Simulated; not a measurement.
Input file:

```yaml
crystal:
  periodic: [false, false, false]
  atoms:
    - {symbol: C, position_ang: [0.009810, 0.009735, -0.009770]}
    - {symbol: H, position_ang: [0.637848, 0.639746, 0.619452]}
    - {symbol: H, position_ang: [-0.777915, -0.771942, 0.774674]}
    - {symbol: H, position_ang: [-0.616784, 0.637900, -0.642267]}
    - {symbol: H, position_ang: [0.639949, -0.621709, -0.635444]}
basis:
  gaussian: {orbitals: 6-31G}
magnetization: {spin_polarized: false}
hamiltonian: {xc: {name: r2SCAN}, pseudopotentials: {relativity: scalar}}
correlation: {method: sc_nevpt2, electrons: outside_noble_gas}
scf: {lower_state_search: off}
output: {forces: true}
```

```sh
$ dft run in.yaml --threads 1 --pin off --events-out ev --progress --plain --max-ram 2393MiB
```

**Question.** What does the program do with this input?

**Answer.** Refused. The input was made wrong on purpose (method needs an active space), so the run isn't a sound calculation of what was asked.
```
Error: this correlation method needs an active space: name one as the reference
```

Time and hardware: the CCSD(T)/6-31G run behind this (5 atoms in its input) lasted 0.03 s of wall time on one thread of Arm Neoverse V1. The host was shared, so the time is rough. The program was a development build.
